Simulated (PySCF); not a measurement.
# FCI/STO-3G run of C2 (SMILES [C]#[C])

What is the vertical singlet–triplet gap of C2 at FCI/STO-3G? 

Program for the calculation: PySCF 2.14.0.

13 further runs of the same task are left out: 4 that didn't finish, 9 set aside as unsound or not needed.

## Step 1: The molecule

C2 has 2 atoms, charge 0, and is taken as a singlet. As SMILES, `[C]#[C]`. Geometry: relaxed at GFN2-xTB.

Bond lengths: C1–C2 1.161 Å.

## Step 2: The energy at FCI/STO-3G

input.py reads:

```python
from pyscf import gto, mcscf
from pyscf import fci

mol = gto.M(
    atom='''
C      0.000000     0.000000     0.000000
C      0.000000     0.000000     2.193518
''',
    spin=0,
    unit='bohr',
    max_memory=1860,
    verbose=4,
    charge=0,
    basis='sto-3g',
)

mf = mol.RHF()
mf.conv_tol = 1e-10
mf.kernel()
if not mf.converged:
    mf = mf.newton().run(mf.mo_coeff, mf.mo_occ)

cas = mcscf.CASCI(mf, mf.mo_coeff.shape[-1] - 2, (mol.nelec[0] - 2, mol.nelec[1] - 2))  # full CI above the frozen core
cas.fcisolver = fci.direct_spin0.FCI(mol)  # even spin states alone
cas.kernel()
print('<S^2> = %.4f' % cas.fcisolver.spin_square(cas.ci, cas.ncas, cas.nelecas)[0])
etot = cas.e_tot
print('E(%s) = %.9f' % ('FCI', etot))
```

Command:

```sh
$ OMP_NUM_THREADS=1 python input.py
```

Standard output:

```text
PySCF version 2.14.0

[INPUT] num. atoms = 2
[INPUT] num. electrons = 12
[INPUT] charge = 0
[INPUT] spin (= nelec alpha-beta = 2S) = 0
[INPUT] symmetry False subgroup None
[INPUT] Mole.unit = bohr
[INPUT] Symbol           X                Y                Z      unit          X                Y                Z       unit  Magmom
[INPUT]  1 C      0.000000000000   0.000000000000   0.000000000000 AA    0.000000000000   0.000000000000   0.000000000000 Bohr   0.0
[INPUT]  2 C      0.000000000000   0.000000000000   1.160759737343 AA    0.000000000000   0.000000000000   2.193518000000 Bohr   0.0

nuclear repulsion = 16.411992060243
number of shells = 6
number of NR pGTOs = 30
number of NR cGTOs = 10
basis = sto-3g
ecp = {}

******** <class 'pyscf.scf.hf.RHF'> ********
method = RHF
initial guess = minao
damping factor = 0
level_shift factor = 0
DIIS = <class 'pyscf.scf.diis.CDIIS'>
diis_start_cycle = 1
diis_space = 8
diis_damp = 0
SCF conv_tol = 1e-10
SCF conv_tol_grad = None
SCF max_cycles = 50
direct_scf = True
direct_scf_tol = 1e-13
Set gradient conv threshold to 1e-05
Initial guess from minao.
init E= -74.753000429833
  HOMO = -0.224653538049388  LUMO = -0.103503009715513  gap/eV = 3.29667
cycle= 1 E= -74.4085186257736  delta_E= 0.344  |g|= 0.0549  |ddm|= 2.26
  HOMO = -0.411620649937032  LUMO = 0.0220949455354857  gap/eV = 11.80200
cycle= 2 E= -74.4099444341262  delta_E= -0.00143  |g|= 0.0164  |ddm|= 0.0577
  HOMO = -0.405367203280138  LUMO = 0.0237668943111675  gap/eV = 11.67733
cycle= 3 E= -74.4101139292443  delta_E= -0.000169  |g|= 0.00285  |ddm|= 0.0304
  HOMO = -0.404662955057963  LUMO = 0.0236212112715464  gap/eV = 11.65421
cycle= 4 E= -74.4101188335665  delta_E= -4.9e-06  |g|= 0.000201  |ddm|= 0.00836
  HOMO = -0.404699129151471  LUMO = 0.0235793900223968  gap/eV = 11.65405
cycle= 5 E= -74.4101188474342  delta_E= -1.39e-08  |g|= 1.41e-07  |ddm|= 0.000725
  HOMO = -0.404699147724305  LUMO = 0.0235792871257949  gap/eV = 11.65405
cycle= 6 E= -74.4101188474342  delta_E=    0  |g|= 1.11e-08  |ddm|= 1.92e-07
  HOMO = -0.40469914165727  LUMO = 0.0235792898310514  gap/eV = 11.65405
Extra cycle  E= -74.4101188474342  delta_E= 4.26e-14  |g|= 3.36e-09  |ddm|= 1.45e-08
converged SCF energy = -74.4101188474342

******** <class 'pyscf.mcscf.casci.CASCI'> ********
CAS (4e+4e, 8o), ncore = 2, nvir = 0
natorb = False
canonicalization = True
sorting_mo_energy = False
******** <class 'pyscf.fci.direct_spin0.FCISolver'> ********
max. cycles = 100
conv_tol = 1e-10
davidson only = False
linear dependence = 1e-14
level shift = 0.001
max iter space = 12
nroots = 1
pspace_size = 400
spin = None
Density matrix diagonal elements [1.97019399 1.53807973 1.89553349 1.89553349 0.4708289  0.10791713
 0.10791713 0.01399612]
CASCI converged
CASCI E = -74.6701499892048  E(CI) = -17.9893345900594  S^2 = 0.0000000
<S^2> = 0.0000
E(FCI) = -74.670149989
```

Wall time 0.93 s (1 thread of Arm Neoverse V1, shared host); peak memory 0.12 GiB.

## Step 3: The triplet

job.py reads:

```python
from pyscf import gto, mcscf

mol = gto.M(
    atom='''
C    0.000000   0.000000   0.000000
C    0.000000   0.000000   1.160760
''',
    charge=0,
    spin=2,
    basis='sto-3g',
    max_memory=1860,
    verbose=3,
)

myscf = mol.ROHF()
myscf.conv_tol = 1e-10
myscf.kernel()
if not myscf.converged:
    myscf = myscf.newton().run(myscf.mo_coeff, myscf.mo_occ)

cas = mcscf.CASCI(myscf, myscf.mo_coeff.shape[-1] - 2, (mol.nelec[0] - 2, mol.nelec[1] - 2))  # full CI above the frozen core
cas.fix_spin_(ss=2.0)
cas.kernel()
e_tot = cas.e_tot
print('E = %.10f Eh' % e_tot)
```

Command:

```sh
$ OMP_NUM_THREADS=1 python job.py
```

Standard output:

```text
converged SCF energy = -74.4566435032976
CASCI E = -74.6259802469116  E(CI) = -17.9449337009726  S^2 = 2.0000000
E = -74.6259802469 Eh
```

Wall time 0.89 s (1 thread of Arm Neoverse V1, shared host); peak memory 0.12 GiB.

## Step 4: What came out

At FCI/STO-3G, 2 core orbitals frozen:

| quantity | value |
| --- | --- |
| singlet: total energy | -74.67015 Eh |
| singlet: dipole moment (Hartree–Fock density) | 0.00 D |
| singlet: HOMO energy (Hartree–Fock orbitals) | -11.01 eV |
| singlet: LUMO energy (Hartree–Fock orbitals) | 0.64 eV |
| singlet: HOMO–LUMO gap (Hartree–Fock orbitals) | 11.65 eV |
| singlet: correlation energy (2 core orbitals frozen) | -260.0 mEh |
| triplet: total energy | -74.62598 Eh |
| triplet: dipole moment (Hartree–Fock density) | 0.00 D |
| triplet: correlation energy (2 core orbitals frozen) | -169.3 mEh |
| vertical energy of the triplet above the singlet | 1.202 eV |

At this shape the triplet lies 1.20 eV (116 kJ/mol) above the singlet. In a minimal basis such a difference can be off by several eV, whatever the method.
